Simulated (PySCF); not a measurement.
Solvent effects on NMR parameters

Molfile (atoms numbered from 1):
```
C4H5N
     RDKit          3D

 10 10  0  0  0  0  0  0  0  0999 V2000
    2.8098   -0.3133   -0.1403 N   0  0  0  0  0  0  0  0  0  0  0  0
    1.7029   -0.2018    0.1837 C   0  0  0  0  0  0  0  0  0  0  0  0
    0.3261   -0.0624    0.5750 C   0  0  0  0  0  0  0  0  0  0  0  0
   -0.7595   -0.6616   -0.2897 C   0  0  0  0  0  0  0  0  0  0  0  0
   -0.5953    0.8176   -0.2376 C   0  0  0  0  0  0  0  0  0  0  0  0
    0.1732   -0.0840    1.6583 H   0  0  0  0  0  0  0  0  0  0  0  0
   -0.4432   -1.1859   -1.1942 H   0  0  0  0  0  0  0  0  0  0  0  0
   -1.6029   -1.1185    0.2330 H   0  0  0  0  0  0  0  0  0  0  0  0
   -0.1647    1.3217   -1.1057 H   0  0  0  0  0  0  0  0  0  0  0  0
   -1.3218    1.4115    0.3218 H   0  0  0  0  0  0  0  0  0  0  0  0
  1  2  3  0
  2  3  1  0
  3  4  1  0
  4  5  1  0
  5  3  1  0
  3  6  1  0
  4  7  1  0
  4  8  1  0
  5  9  1  0
  5 10  1  0
M  END
```

GIAO PBE0/pcSseg-1 in PySCF 2.14.0 with density-fitted response routines on one PBE0-D3(BJ)/def2-SVP conformer, non-relativistic, equivalent nuclei averaged. Solvents enter as an IEF-PCM continuum (chloroform with ε = 4.7, tetrahydrofuran with ε = 7.4) around the gas-phase geometry. Shifts are referred to TMS computed in the same medium.

Gas phase, δ in ppm: C2 126.8, C4/C5 9.2, C3 -2.2, H6 0.97, H7/H9 0.90, H8/H10 0.82. Dipole moment 4.31 D.

Problem. How does each δ change in the continuum?

Solution. 
```json
{"atoms": "C2", "environment": "nitrile carbon", "Δδ, chloroform": "+5.4", "Δδ, tetrahydrofuran": "+6.1"}
{"atoms": "C4/C5", "environment": "three-membered-ring carbon", "Δδ, chloroform": "+0.9", "Δδ, tetrahydrofuran": "+1.1"}
{"atoms": "C3", "environment": "three-membered-ring carbon", "Δδ, chloroform": "+0.3", "Δδ, tetrahydrofuran": "+0.3"}
{"atoms": "H6", "environment": "hydrogen on a three-membered-ring carbon", "Δδ, chloroform": "+0.29", "Δδ, tetrahydrofuran": "+0.34"}
{"atoms": "H7/H9", "environment": "hydrogen on a three-membered-ring carbon", "Δδ, chloroform": "+0.14", "Δδ, tetrahydrofuran": "+0.16"}
{"atoms": "H8/H10", "environment": "hydrogen on a three-membered-ring carbon", "Δδ, chloroform": "+0.24", "Δδ, tetrahydrofuran": "+0.28"}
```

Changes are relative to the gas phase. The dipole moment becomes 5.20 D in chloroform, 5.33 D in tetrahydrofuran.

Problem. Which nuclei move most (in ppm), and what does the model miss?

Solution. C2 (nitrile carbon, +6.1 ppm) in tetrahydrofuran. A continuum only polarises the solute; specific hydrogen bonds, the anisotropy of aromatic solvents and changes of geometry or conformer are outside it.

Run times: 3 timed runs behind this (PBE0/pcSseg-1 NMR shielding; inputs of 10 atoms) needed 6.3 to 7.3 s of wall time each, on one thread of AMD EPYC 9R45 (where recorded). Some hosts were shared with other jobs, which can slow a run.
